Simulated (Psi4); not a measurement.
**PBE/cc-pVDZ (sweep point 8) run of BH5O (B(H2O)H3)**

What is the vertical singlet–triplet gap of BH5O (B(H2O)H3) at PBE/cc-pVDZ (sweep point 8)? 

Program for the calculation: Psi4 1.11.

**1. Starting point**

The species is BH5O (7 atoms), meant as a singlet with charge 0. As SMILES, `[H]B([H])([H])<-O`. The shape is that of a GFN2-xTB optimisation.

Bond lengths: B1–O2 1.700 Å, O2–H3 0.963 Å, O2–H4 0.962 Å, B1–H5 1.182 Å, B1–H6 1.191 Å, B1–H7 1.182 Å. Angles: B1–O2–H3 102.2°, B1–O2–H4 102.2°, O2–B1–H5 103.7°, O2–B1–H6 104.3°, O2–B1–H7 103.7°, H3–O2–H4 109.6°, H5–B1–H6 114.2°, H5–B1–H7 114.8°, H6–B1–H7 114.2°.

**2. A single-point energy at PBE/cc-pVDZ (sweep point 8)**

Input file bh5o.py:

```python
import psi4

psi4.set_memory(1600000000)
psi4.set_num_threads(1)
psi4.set_output_file('output.dat', False)

geom = psi4.geometry("""
0 1
B      0.067800    -0.111690    -0.668890
O      0.100820    -0.146640     1.030730
H     -0.836060    -0.142600     1.252490
H      0.486320     0.708910     1.244780
H      1.210120    -0.068530    -0.970290
H     -0.544260     0.876330    -0.930190
H     -0.484730    -1.115770    -0.958620
units angstrom
symmetry c1
""")

psi4.set_options(dict(basis='cc-pVDZ', puream=True, scf_type='pk', dft_radial_points=99, dft_spherical_points=590))

e = psi4.energy('pbe')
print(f'pbe energy: {e:.10f} Eh')
```

Started as:

```
$ python bh5o.py
```

output.dat:

```text
[...]
  Running in c1 symmetry.
[...]
  Nuclear repulsion =   38.322877331886730
[...]
  Multiplicity = 1
[...]
  Nalpha       = 9
  Nbeta        = 9
[...]
    Number of basis functions: 53
[...]
   @RKS iter   1:  -102.69501744234370   -2.40285e-01   1.15336e-02 DIIS/ADIIS
[...]
   @RKS iter   8:  -102.91146799633114   -3.59853e-09   2.26946e-07 DIIS
[...]
    Orbital Energies [Eh]
    ---------------------
    Doubly Occupied:
       1A    -18.865261     2A     -6.462913     3A     -1.024745
       4A     -0.574039     5A     -0.484974     6A     -0.399518
       7A     -0.338702     8A     -0.249016     9A     -0.241686
[...]
  @RKS Final Energy:  -102.91146799633114
   => Energetics <=
    Nuclear Repulsion Energy =             38.3228773318867297
    One-Electron Energy =                -214.9216260444353566
    Two-Electron Energy =                  88.0555757843034286
    DFT Exchange-Correlation Energy =     -14.3682950680859349
    Empirical Dispersion Energy =           0.0000000000000000
    VV10 Nonlocal Energy =                  0.0000000000000000
    Total Energy =                       -102.9114679963311403
[...]
 Multipole Moments:
 ------------------------------------------------------------------------------------
     Multipole            Electronic (a.u.)      Nuclear  (a.u.)        Total (a.u.)
 ------------------------------------------------------------------------------------
 L = 1.  Multiply by 2.5417464519 to convert [e a0] to [Debye]
 Dipole X            :          0.1553075           -0.4776434           -0.3223360
 Dipole Y            :         -0.2203268            0.7347283            0.5144015
 Dipole Z            :          2.3255351           -0.7181296            1.6074055
 Magnitude           :                                                    1.7182147
[...]
```

Standard output:

```text
pbe energy: -102.9114679963 Eh
```

Wall time 7.2 s (1 thread of AMD EPYC 9R45 (Zen 5), shared host); peak memory 0.87 GiB.

**3. The triplet at the same level**

Input file calc.py:

```python
import psi4

psi4.set_memory(1600000000)
psi4.set_num_threads(1)
psi4.core.set_output_file('output.dat', False)

molecule = psi4.geometry("""
0 3
B      0.067800    -0.111690    -0.668890
O      0.100820    -0.146640     1.030730
H     -0.836060    -0.142600     1.252490
H      0.486320     0.708910     1.244780
H      1.210120    -0.068530    -0.970290
H     -0.544260     0.876330    -0.930190
H     -0.484730    -1.115770    -0.958620
symmetry c1
""")

options = {'basis': 'cc-pVDZ', 'reference': 'uks', 'puream': True, 'scf_type': 'pk', 'dft_radial_points': 99, 'dft_spherical_points': 590, 'maxiter': 150}
psi4.set_options(options)

result = psi4.energy("pbe")
print(f'total energy {result:.8f} hartree = {result * 27.211386:.5f} eV')
```

Started as:

```
$ python calc.py
```

output.dat:

```text
[...]
  Running in c1 symmetry.
[...]
  Nuclear repulsion =   38.322877331886730
[...]
  Multiplicity = 3
[...]
  Nalpha       = 10
  Nbeta        = 8
[...]
    Number of basis functions: 53
[...]
   @UKS iter   1:  -102.38488194149183    6.98508e-02   1.19426e-02 ADIIS/DIIS
[...]
   @UKS iter  13:  -102.67460285949360   -1.67569e-08   7.30383e-07 DIIS
[...]
   @S^2 Observed:                2.002540314E+00
[...]
    Orbital Energies [Eh]
    ---------------------
    Alpha Occupied:
       1A    -18.857796     2A     -6.544486     3A     -1.017135
       4A     -0.559822     5A     -0.535932     6A     -0.447163
       7A     -0.378382     8A     -0.348514     9A     -0.318973
      10A     -0.046428
    Alpha Virtual:
      11A      0.040531    12A      0.043944    13A      0.085984
      14A      0.112540    15A      0.115938    16A      0.201016
      17A      0.230900    18A      0.258077    19A      0.452785
      20A      0.455265    21A      0.469181    22A      0.536677
      23A      0.537453    24A      0.562235    25A      0.621781
[...]
  @UKS Final Energy:  -102.67460285949360
   => Energetics <=
    Nuclear Repulsion Energy =             38.3228773318867297
    One-Electron Energy =                -214.2460889905564727
    Two-Electron Energy =                  87.5145831966787711
    DFT Exchange-Correlation Energy =     -14.2659743975026334
    Empirical Dispersion Energy =           0.0000000000000000
    VV10 Nonlocal Energy =                  0.0000000000000000
    Total Energy =                       -102.6746028594936035
[...]
 Multipole Moments:
 ------------------------------------------------------------------------------------
     Multipole            Electronic (a.u.)      Nuclear  (a.u.)        Total (a.u.)
 ------------------------------------------------------------------------------------
 L = 1.  Multiply by 2.5417464519 to convert [e a0] to [Debye]
 Dipole X            :          0.2998225           -0.4776434           -0.1778210
 Dipole Y            :         -0.4406546            0.7347283            0.2940737
 Dipole Z            :          0.6506447           -0.7181296           -0.0674849
 Magnitude           :                                                    0.3502197
[...]
```

The script printed:

```text
total energy -102.67460286 hartree = -2793.91825 eV
```

It took 14 s on 1 thread of AMD EPYC 9R45 (Zen 5), shared host; peak memory 0.87 GiB.

**4. Outcome**

At PBE/cc-pVDZ (sweep point 8):

| quantity | value |
| --- | --- |
| singlet: total energy | -102.91147 Eh |
| singlet: dipole moment | 4.37 D |
| singlet: HOMO energy | -6.58 eV |
| singlet: LUMO energy | -0.80 eV |
| singlet: HOMO–LUMO gap | 5.78 eV |
| triplet: total energy | -102.67460 Eh |
| triplet: dipole moment | 0.89 D |
| triplet: HOMO energy (highest over α and β) | -1.26 eV |
| triplet: ⟨S²⟩ | 2.003 |
| vertical energy of the triplet above the singlet | 6.445 eV |

**Reading.** At this shape the triplet lies 6.45 eV (149 kcal/mol) above the singlet.
